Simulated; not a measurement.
Reactions of C₂H₃NS (`NC=C=S`).

Calculated with an electronic-structure code (gas phase, PBE0-D4/def2-TZVP geometries, no zero-point term in ΔE). CBS: MP2 limit from def2 TZ/QZ plus the TZ coupled-cluster correction, frozen cores. This one scheme is used for every species, atoms too. No spin–orbit coupling; open shells (•) take unrestricted orbitals. Spin–orbit coupling would lower the free atoms: a little for C, S. One conformer a species, not always the lowest.

Task: Order these by ΔE at CCSD(T)/CBS, lowest first. (An estimate is asked.)
A. `NC=C=S` → `N=C1CS1`
B. `NC=C=S` → `C1=NCS1`
C. `NC=C=S` → `NC1=CS1`
D. `NC=C=S` + HCl → `S=C=CCl` + NH₃
E. `NC=C=S` + H–F → `FC=C=S` + NH₃
F. `NC=C=S` → `CN=C=S`
G. `NC=C=S` → `SC1C=N1`
H. `NC=C=S` → 2 C• + 3 H• + N• + S•

Result: F (-111.8 kJ/mol), B (-28.0 kJ/mol), A (-18.5 kJ/mol), D (+2.1 kJ/mol), E (+49.4 kJ/mol), G (+66.3 kJ/mol), C (+86.9 kJ/mol), H (+2685.2 kJ/mol).

Largest T1 diagnostic: 0.016, for `NC=C=S`.

Wall times of runs on species here: PBE0-D4/def2-TZVP vibrational analysis (11 runs), 1.2 to 78 s each. They ran on 2 threads of various AMD EPYC, Arm Neoverse and Intel Xeon processors (where recorded). Some shared hosts; development build.
